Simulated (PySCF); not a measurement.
# CH₇PSi: NMR shifts at several levels of theory, part 2 of 2

PySCF 2.14.0. Atoms count from 0. Earlier steps stand in the parts before.

### 10 Nuclear shieldings: LC-wPBE/pcSseg-2

What the job is given:

```
{"job": {"kind": "nmr", "xc": "LC-wPBE", "basis": "pcSseg-2", "pop": false}, "charge": 0, "multiplicity": 1}
C     -1.563039    -0.454418    -0.201553
Si    -0.054606     0.665652    -0.148343
P      1.622601    -0.422733     0.929086
H     -2.424422     0.068473    -0.644900
H     -1.839776    -0.776078     0.814040
H     -1.359918    -1.352439    -0.804820
H      0.341764     1.074005    -1.533108
H     -0.344139     1.906819     0.635147
H      1.916514    -1.265641    -0.187985
H      2.616815     0.541882     0.577617
```

Level: GIAO LC-wPBE/pcSseg-2 NMR shielding, non-relativistic, gas phase.

The log of the run:

```text
coarse grid: 8680 points
cycle   1  E = -672.9686714256  dE = -1.916e-01  |g| = 2.587e-01  |ddm| = 2.073e+00
cycle   2  E = -672.9853833529  dE = -1.671e-02  |g| = 1.288e-01  |ddm| = 2.667e-01
cycle   3  E = -672.9887847591  dE = -3.401e-03  |g| = 2.959e-02  |ddm| = 1.054e-01
cycle   4  E = -672.9891090231  dE = -3.243e-04  |g| = 8.608e-03  |ddm| = 4.385e-02
cycle   5  E = -672.9891383362  dE = -2.931e-05  |g| = 2.335e-03  |ddm| = 1.287e-02
cycle   6  E = -672.9891411890  dE = -2.853e-06  |g| = 7.465e-04  |ddm| = 5.153e-03
final grid: 72664 points
cycle   7  E = -673.0045971080  dE = -7.763e-05  |g| = 6.275e-03  |ddm| = 2.195e-02
cycle   8  E = -673.0045994468  dE = -2.339e-06  |g| = 3.352e-03  |ddm| = 3.306e-03
cycle   9  E = -673.0046006977  dE = -1.251e-06  |g| = 3.111e-04  |ddm| = 1.614e-03
cycle  10  E = -673.0046007267  dE = -2.896e-08  |g| = 1.476e-04  |ddm| = 3.465e-04
cycle  11  E = -673.0046007334  dE = -6.699e-09  |g| = 2.073e-05  |ddm| = 1.716e-04
cycle  12  E = -673.0046007338  dE = -4.325e-10  |g| = 6.434e-06  |ddm| = 8.020e-05
converged SCF energy = -673.0046007338

GIAO shielding tensors (ppm)
atom      isotropic    diamagn.    paramagn.     s11        s22        s33       span
  0 C      194.597     245.459     -50.862    188.828    195.748    199.216     10.389
  1 Si     392.456     878.565    -486.108    361.576    385.614    430.179     68.602
  2 P      595.192     966.495    -371.303    536.585    573.291    675.701    139.116
  3 H       30.901      29.402       1.499     26.215     27.520     38.968     12.752
  4 H       31.058      30.146       0.913     26.468     28.808     37.899     11.431
  5 H       31.136      30.605       0.531     26.617     29.018     37.773     11.156
  6 H       26.872      29.563      -2.691     23.267     25.440     31.908      8.641
  7 H       27.126      29.279      -2.153     23.887     25.382     32.109      8.222
  8 H       29.757      30.171      -0.414     24.912     27.335     37.024     12.112
  9 H       29.631      29.449       0.183     24.864     26.395     37.634     12.770
```

Run time: 26 s. Hardware: 1 thread of Arm Neoverse V1, shared host; peak memory 0.88 GiB.

Key values: δ C0 -6.3, Si1 -45.8, P2 -303.3, H6 4.32, H8 1.62 ppm (means over like atoms).

### 11 Shielding tensors: PBE0/STO-3G

The job, as its differences from that of step 10:

```diff
@@ -1,2 +1,2 @@
-{"job": {"kind": "nmr", "xc": "LC-wPBE", "basis": "pcSseg-2", "pop": false}, "charge": 0, "multiplicity": 1}
+{"job": {"kind": "nmr", "xc": "PBE0", "basis": "STO-3G", "pop": true}, "charge": 0, "multiplicity": 1}
 C     -1.563039    -0.454418    -0.201553
```

Level: GIAO PBE0/STO-3G NMR shielding, non-relativistic, gas phase.

The log of the run:

```text
coarse grid: 8680 points
cycle   1  E = -665.1986218492  dE = -5.038e-01  |g| = 2.332e-01  |ddm| = 3.402e+00
cycle   2  E = -665.2036031819  dE = -4.981e-03  |g| = 2.079e-01  |ddm| = 6.820e-01
cycle   3  E = -665.2185517077  dE = -1.495e-02  |g| = 5.085e-03  |ddm| = 3.207e-01
cycle   4  E = -665.2185619874  dE = -1.028e-05  |g| = 2.094e-03  |ddm| = 1.372e-02
cycle   5  E = -665.2185636698  dE = -1.682e-06  |g| = 5.338e-04  |ddm| = 4.330e-03
final grid: 72664 points
cycle   6  E = -665.1918462030  dE = -3.374e-06  |g| = 3.369e-03  |ddm| = 1.150e-02
cycle   7  E = -665.1918470913  dE = -8.883e-07  |g| = 3.025e-03  |ddm| = 9.661e-03
cycle   8  E = -665.1918502110  dE = -3.120e-06  |g| = 9.753e-05  |ddm| = 4.478e-03
cycle   9  E = -665.1918502150  dE = -4.001e-09  |g| = 1.017e-05  |ddm| = 1.855e-04
cycle  10  E = -665.1918502151  dE = -3.001e-11  |g| = 3.995e-06  |ddm| = 2.310e-05
converged SCF energy = -665.1918502151

GIAO shielding tensors (ppm)
atom      isotropic    diamagn.    paramagn.     s11        s22        s33       span
  0 C      236.177     246.235     -10.058    229.026    238.722    240.784     11.759
  1 Si     550.090     870.779    -320.689    512.703    544.049    593.519     80.816
  2 P      734.389     955.137    -220.748    691.618    719.519    792.031    100.414
  3 H       32.568      29.802       2.766     26.930     28.870     41.905     14.975
  4 H       32.545      30.551       1.993     26.897     29.881     40.856     13.959
  5 H       32.656      31.094       1.562     27.131     30.038     40.799     13.668
  6 H       30.892      32.519      -1.627     27.101     28.353     37.222     10.120
  7 H       30.855      31.834      -0.979     27.024     28.298     37.243     10.219
  8 H       32.572      32.656      -0.084     27.106     30.336     40.273     13.167
  9 H       32.572      31.526       1.046     27.340     29.499     40.877     13.537
```

It took 1.8 s on 1 thread of Arm Neoverse V1, shared host; peak memory 0.49 GiB.

In short: δ C0 -1.5, Si1 -32.5, P2 -29.7, H6 1.73, H8 0.03 ppm (means over like atoms).

### 12 Shielding tensors: PBE0/6-31G

The job, as its differences from that of step 11:

```diff
@@ -1,2 +1,2 @@
-{"job": {"kind": "nmr", "xc": "PBE0", "basis": "STO-3G", "pop": true}, "charge": 0, "multiplicity": 1}
+{"job": {"kind": "nmr", "xc": "PBE0", "basis": "6-31G", "pop": true}, "charge": 0, "multiplicity": 1}
 C     -1.563039    -0.454418    -0.201553
```

Level: GIAO PBE0/6-31G NMR shielding, non-relativistic, gas phase.

The log of the run:

```text
coarse grid: 8680 points
cycle   1  E = -672.7621713180  dE = -8.122e-02  |g| = 3.007e-01  |ddm| = 2.593e+00
cycle   2  E = -672.7573338557  dE =  4.837e-03  |g| = 3.316e-01  |ddm| = 7.253e-01
cycle   3  E = -672.7898342409  dE = -3.250e-02  |g| = 1.669e-02  |ddm| = 3.633e-01
cycle   4  E = -672.7899134098  dE = -7.917e-05  |g| = 7.646e-03  |ddm| = 3.666e-02
cycle   5  E = -672.7899358417  dE = -2.243e-05  |g| = 1.357e-03  |ddm| = 1.517e-02
cycle   6  E = -672.7899366369  dE = -7.953e-07  |g| = 1.969e-04  |ddm| = 3.460e-03
final grid: 72664 points
cycle   7  E = -672.7480501532  dE = -3.145e-06  |g| = 4.607e-03  |ddm| = 1.574e-02
cycle   8  E = -672.7480476289  dE =  2.524e-06  |g| = 5.523e-03  |ddm| = 1.059e-02
cycle   9  E = -672.7480563751  dE = -8.746e-06  |g| = 1.287e-04  |ddm| = 5.691e-03
cycle  10  E = -672.7480563810  dE = -5.889e-09  |g| = 4.290e-05  |ddm| = 2.920e-04
cycle  11  E = -672.7480563817  dE = -6.926e-10  |g| = 6.137e-06  |ddm| = 8.416e-05
converged SCF energy = -672.7480563817

GIAO shielding tensors (ppm)
atom      isotropic    diamagn.    paramagn.     s11        s22        s33       span
  0 C      204.617     251.829     -47.212    200.201    203.950    209.701      9.499
  1 Si     471.816     881.029    -409.213    440.356    471.469    503.623     63.267
  2 P      650.358     966.913    -316.555    600.954    620.202    729.917    128.963
  3 H       32.156      29.326       2.831     26.655     28.826     40.988     14.333
  4 H       32.209      29.566       2.643     27.002     29.981     39.644     12.641
  5 H       32.329      29.943       2.386     27.193     30.221     39.572     12.380
  6 H       28.411      29.405      -0.993     24.474     26.486     34.274      9.799
  7 H       28.710      29.325      -0.615     25.064     26.511     34.556      9.492
  8 H       31.335      30.553       0.782     26.181     28.764     39.060     12.879
  9 H       31.235      30.256       0.979     26.107     27.797     39.802     13.695
```

Run time: 3.4 s. Hardware: 1 thread of Arm Neoverse V1, shared host; peak memory 0.49 GiB.

Key values: δ C0 -5.1, Si1 -27.1, P2 -286.0, H6 4.05, H8 1.33 ppm (means over like atoms).

### 13 Side by side: NMR shifts

Shifts (ppm), means over like atoms, with basis size and wall time:

| run | C0 | H6 | H8 | H3 | Si1 | P2 | functions | time |
| --- | --- | --- | --- | --- | --- | --- | --- | --- |
| PBE0/pcSseg-2 | -5.8 | 4.50 | 1.67 | 0.32 | -44.0 | -291.6 | 220 | 14 s |
| mPW1PW91/pcSseg-2 | -5.6 | 4.47 | 1.66 | 0.32 | -43.2 | -288.7 | 220 | 14 s |
| WP04/pcSseg-2 | -4.0 | 3.90 | 1.36 | 0.31 | -34.5 | -240.9 | 220 | 14 s |
| B97-2/pcSseg-2 | -5.2 | 4.42 | 1.65 | 0.33 | -42.0 | -281.2 | 220 | 14 s |
| BHandHLYP/pcSseg-2 | -5.3 | 4.29 | 1.60 | 0.32 | -41.2 | -273.1 | 220 | 13 s |
| CAM-B3LYP/pcSseg-2 | -5.9 | 4.39 | 1.62 | 0.31 | -44.5 | -285.4 | 220 | 19 s |
| wB97X-D/pcSseg-2 | -5.8 | 4.42 | 1.65 | 0.30 | -44.5 | -290.2 | 220 | 19 s |
| LC-wPBE/pcSseg-2 | -6.3 | 4.32 | 1.62 | 0.29 | -45.8 | -303.3 | 220 | 26 s |
| PBE0/STO-3G | -1.5 | 1.73 | 0.03 | 0.02 | -32.5 | -29.7 | 30 | 1.8 s |
| PBE0/6-31G | -5.1 | 4.05 | 1.33 | 0.38 | -27.1 | -286.0 | 49 | 3.4 s |

### 14 Summary of results

This closing draws on all 2 parts.

| quantity | value |
| --- | --- |
| point group | C1 |
| rotational constants (main isotopes) | 13.74, 3.40, 2.93 GHz |
| 13C shifts against TMS (PBE0/pcSseg-2) | -5.8 ppm |
| 1H shifts against TMS (PBE0/pcSseg-2, means over atoms taken as alike) | 4.50, 1.67, 0.32 ppm |
| 29Si shifts against TMS (PBE0/pcSseg-2) | -44.0 ppm |
| 31P shifts against H3PO4 (PBE0/pcSseg-2) | -291.6 ppm |
| range of the shift of P2 | -303.3 to -29.7 ppm |
| property runs in this session | 10, of which 0 failed and 1 gave unsound results |

Single values in the summary come from the first run of each kind that ended normally (PBE0/pcSseg-2), which need not be the best level. Over 6 steps the energy fell by 0.156 eV; of the close pairs, P2–H8 changed most, 1.362 to 1.430 Å. At PBE0/pcSseg-2: Shielding is most anisotropic at P2 (span 135 ppm, paramagnetic term -379 ppm). In ppm, P2 moves most: its shift spreads over 273.5 ppm, from -303.3 (LC-wPBE/pcSseg-2) to -29.7 (PBE0/STO-3G). A minimal basis is unusable for shieldings, so that end is no result.
